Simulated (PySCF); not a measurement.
Theory: core-valence-separated Tamm–Dancoff BHandHLYP/aug-pcX-1 (pcseg-1 on H, def2-SVPD on S) in PySCF, non-relativistic, gas phase, PBE0-D3(BJ)/def2-SVP geometry. BHandHLYP without relativity tends to put these K edges a few eV too low, so spacings mean more than positions.

Main lines of an unknown, eV (oscillator strength): C K: 282.6 (0.057), 283.4 (0.063), 285.9 (0.010), 286.2 (0.041), 286.4 (0.020); F K: 685.4 (0.031), 686.6 (0.004), 687.9 (0.005), 688.3 (0.004). Listed: the first five lines at most of each edge with a tenth or more of its strongest line's intensity; roots within 0.03 eV on the same or equivalent atoms are summed. Only the lowest roots were sought, and the top ones are left out.

Problem. Which candidate gives them?
A. `CC(CF)=S`
B. `C[C@]1(CS1)F`
C. `C=CSCF`
D. `CS/C=C\F`

Solution. C. 

- `C=CSCF`: C K: 282.6 (0.057), 283.4 (0.063), 285.9 (0.010), 286.2 (0.041), 286.4 (0.020); F K: 685.4 (0.031), 686.6 (0.004), 687.9 (0.005), 688.3 (0.004). First C line listed at 282.6 eV, hole on the terminal =CH2 carbon (1s→π*); first F line listed at 685.4 eV, hole on the alkyl fluorine.
- `CS/C=C\F`: C K: 283.8 (0.061), 285.0 (0.067), 285.4 (0.046), 286.1 (0.036), 286.3 (0.016); F K: 686.2 (0.030), 687.4 (0.016). First C line listed at 283.8 eV, hole on the alkene CH carbon (1s→π*); first F line listed at 686.2 eV, hole on the vinyl fluorine.
- `C[C@@]1(F)CS1`: C K: 284.5 (0.054), 285.8 (0.012), 286.0 (0.013), 286.5 (0.030), 286.8 (0.062); F K: 685.7 (0.030), 686.8 (0.004), 687.0 (0.008), 687.7 (0.006). First C line listed at 284.5 eV, hole on the sp3 carbon bound to sulfur; first F line listed at 685.7 eV, hole on the alkyl fluorine.
- `CC(=S)CF`: C K: 282.0 (0.078), 286.7 (0.074), 287.1 (0.056), 287.6 (0.015), 288.5 (0.022); F K: 685.6 (0.026), 686.9 (0.014), 688.1 (0.006). First C line listed at 282.0 eV, hole on the thiocarbonyl carbon (1s→π*); first F line listed at 685.6 eV, hole on the alkyl fluorine.

One conformer each; other structures than these candidates weren't tested.

Conformer computed: `[CH2:1]=[CH:2][S:3][CH2:4][F:5]`: C1–C2–S3–C4 16°, C2–S3–C4–F5 -73°.

Run times: 4 timed runs behind this (inputs of 10 atoms) needed 9 to 22 s of wall time each, on one thread of Arm Neoverse V1 or Intel Xeon at 2.5 GHz (where recorded). Some hosts were shared with other jobs, which can slow a run.
